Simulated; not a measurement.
Surface energy of the (110) face of bcc Ta at several levels of theory

No measured value is used here.

```json
[
 {"level (code)": "LDA", "value (J/m²)": "2.67"},
 {"level (code)": "PBE", "value (J/m²)": "___"},
 {"level (code)": "PBEsol", "value (J/m²)": "2.60"}
]
```

### Question
Complete the blanks.

### Answer

- PBE, value (J/m²): 2.37

Density-functional levels without +SOC have no spin–orbit coupling. Computed faces are unreconstructed. Each level is taken at its own relaxed cell. The program's density-functional and Hartree–Fock values are scalar-relativistic unless marked +SOC, with PAW data made under PBE.
